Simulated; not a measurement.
Antifluorite Na2Se, treated with PBE-D3(BJ) (PAW).

Output (set-up and result lines):

```
Crystal: 3 atoms, lattice volume = 73.954 Å³
Basis set: ecut = 520 eV, 1989 PW (Γ), exchange–correlation on 72×72×72 points (8 copies of the dense FFT grid, shifted against one another)
Bands: 21, of which v1, the nominal top of the filled ones, is band 17 counted from 1 (16 counted from 0)
Symmetry: 48 space group operations
Space group: Fm-3m (ITA 225), of the structure as read, at distance tolerance 4.2e-5 Å
k-points: 29 of 512
Functional: x = pbe(κ = 0.804, μ = 0.2195149727645171), c = pbe(β = 0.06672455060314922)
SCF iter   1: F=—  HF=-8445.849192 eV  |F-HF|=—  |Δ(HF+E_count)|=         —  Δρ=4.46e-4  dr2=2.82e-4
SCF iter   2: F=—  HF=-8445.848002 eV  |F-HF|=—  |Δ(HF+E_count)|=   1.19e-3  Δρ=5.49e-4  dr2=5.54e-4
  ...
SCF iter   8: F=—  HF=-8445.847797 eV  |F-HF|=—  |Δ(HF+E_count)|=   3.00e-9  Δρ=2.98e-6  dr2=1.51e-8
SCF iter   9: F=-8445.847797 eV  HF=-8445.847797 eV  |F-HF|=2.29e-10  |Δ(HF+E_count)|=   5.58e-9  Δρ=3.36e-7  dr2=1.93e-10
SCF 1 converged in 9 iterations: F = -8445.847797 eV  dr2 = 1.93e-10
SCF converged after 9 iterations
Free energy (F): -8445.847797 eV
Internal energy: -8445.847797 eV  (E = F + TS)
E sigma→0 (E₀):  -8445.847797 eV
Fermi energy:    4.280991 eV
--- Forces (eV/Å), atoms counted from 1 ---
  atom   1  Na    -0.00000000    -0.00000000     0.00000000
  atom   2  Na     0.00000000    -0.00000000     0.00000000
  atom   3  Se    -0.00000000    -0.00000000    -0.00000000
--- Stress (GPa, compression-positive) ---
        0.574778      -0.000000      -0.000000
        0.000000       0.574778       0.000000
       -0.000000      -0.000000       0.574778
  P = ⅓ Tr σ = 0.5748 GPa (5.748 kbar)
```

Question: Write an input file that could have produced this run (the log leaves some choices open).

Answer: One answer among several that fit: 
Input:
```yaml
crystal:
  lattice:
    - [0.0, 3.3315371048, 3.3315371048]
    - [3.3315371048, 0.0, 3.3315371048]
    - [3.3315371048, 3.3315371048, 0.0]
  atoms:
    - { symbol: Na, position: [0.25, 0.25, 0.25] }
    - { symbol: Na, position: [0.75, 0.75, 0.75] }
    - { symbol: Se, position: [0.0, 0.0, 0.0] }
basis:
  ecutwfc: 520
  ecutrho_ratio: 4
  xc_grid: 2
kpoints:
  mp_grid: { grid: [8, 8, 8] }
hamiltonian:
  xc: pbe
  dispersion: d3bj
  pseudopotentials: { kind: paw }
scf:
  occupations: { method: fermi_dirac, width: 0.01 }
  convergence: { dr2_threshold: 0.0000000003 }
output:
  forces: true
  stress: true
  eigenvalues: true
```

The cell is one volume of an energy–volume scan, off the minimum.

Note: the volume lies 6 % below that of the published cell.

The program is a first-principles code.
